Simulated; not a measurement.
Input file:

```yaml
crystal:
  periodic: [false, false, false]
  atoms:
    - {symbol: O, position_ang: [0.000000, 0.000000, 0.904167]}
    - {symbol: Be, position_ang: [0.000000, 0.000000, -2.751833]}
    - {symbol: H, position_ang: [0.000000, 0.000000, 1.847667]}
basis:
  gaussian: {orbitals: STO-3G}
magnetization: {spin_polarized: false, initial_magnetization: 1}
correlation: {method: fic_mrcisd_q, electrons: valence, active_space: {window: {electrons: 7, orbitals: 4}, states: [{multiplicity: 2, weights: [0.5, 0.5, 1, 1]}], root: 2}}
```

```sh
$ dft run in.yaml --threads 1 --pin off --events-out ev --progress --plain --max-ram 2393MiB
```

The program prints:

```
156 factors; integrals over basis functions are off by at most 1.7e-7 eV
mean field evaluation 1: about -2413.5185 eV, gradient 9.5e0 eV
mean field evaluation 2: about -2413.5301 eV, gradient 9.6e0 eV
mean field evaluation 4: about -2413.9190 eV, gradient 2.0e-1 eV
mean field evaluation 8: about -2413.9189 eV, gradient 9.6e-7 eV
mean field evaluation 16: about -2413.9191 eV, gradient 1.8e-1 eV
mean field -2413.91894574 eV, -88.7098850428 hartree, gradient 6.5e-6 eV, S^2 0.750000; 2 other end points of the search recorded, 0 dependent functions left out
reference -2413.91894574 eV, -88.7098850428 hartree; 7, 6 occupied and 4, 5 virtual orbitals, 156 factors
state -2413.67180779 eV, -88.7008028907 hartree
state -2413.67180779 eV, -88.7008028907 hartree
state -2407.97144611 eV, -88.4913184631 hartree
state -2402.34183699 eV, -88.2844341438 hartree
contracted CI cycle   1: correlation 0.00000000 eV, 0.0000000000 hartree, residual 7.76e0 eV
contracted CI cycle   2: correlation -1.89158134 eV, -0.0695143319 hartree, residual 2.88e0 eV
contracted CI cycle   3: correlation -2.17677664 eV, -0.0799950660 hartree, residual 8.96e-1 eV
contracted CI cycle   4: correlation -2.19274183 eV, -0.0805817761 hartree, residual 2.81e-1 eV
contracted CI cycle   5: correlation -2.19453268 eV, -0.0806475884 hartree, residual 8.30e-2 eV
...
state -2413.67180779 eV, -88.7008028907 hartree; corrected -2416.13790893 eV, -88.7914304359 hartree
state -2413.67180779 eV, -88.7008028907 hartree; corrected -2416.13790893 eV, -88.7914304359 hartree
...
state -2407.97144611 eV, -88.4913184631 hartree; corrected -2410.08421352 eV, -88.5689612331 hartree
...
contracted CI cycle  40: correlation -0.93038974 eV, -0.0341911921 hartree, residual 3.36e-2 eV
contracted CI cycle  41: correlation -0.93038776 eV, -0.0341911196 hartree, residual 4.54e-3 eV
contracted CI cycle  42: correlation -0.93038771 eV, -0.0341911179 hartree, residual 1.84e-3 eV
contracted CI cycle  43: correlation -0.93049196 eV, -0.0341949486 hartree, residual 3.52e0 eV
contracted CI cycle  44: correlation -0.93038766 eV, -0.0341911160 hartree, residual 1.84e-3 eV
contracted CI cycle  45: correlation -0.93038770 eV, -0.0341911172 hartree, residual 4.03e-4 eV
contracted CI cycle  46: correlation -0.93038770 eV, -0.0341911174 hartree, residual 3.88e-4 eV
contracted CI cycle  47: correlation -0.93038770 eV, -0.0341911172 hartree, residual 4.90e-4 eV
contracted CI cycle  48: correlation -0.93038769 eV, -0.0341911171 hartree, residual 1.31e-3 eV
contracted CI cycle  49: correlation -0.93038770 eV, -0.0341911174 hartree, residual 1.93e-4 eV
state -2402.34183699 eV, -88.2844341438 hartree; corrected -2403.36963166 eV, -88.3222049009 hartree
Total energy: -2410.08421352 eV, -88.5689612331 hartree
```

Natural occupations, averaged over the states: 1.8333 1.8333 1.6667 1.6667.

Ran on 1 thread of INTEL XEON PLATINUM 8581C, shared host: 0.66 s wall, 0.19 GiB peak host memory.

Hardware: one thread of Intel Xeon Platinum 8581C. The machine was shared with other jobs. The program was a development build.
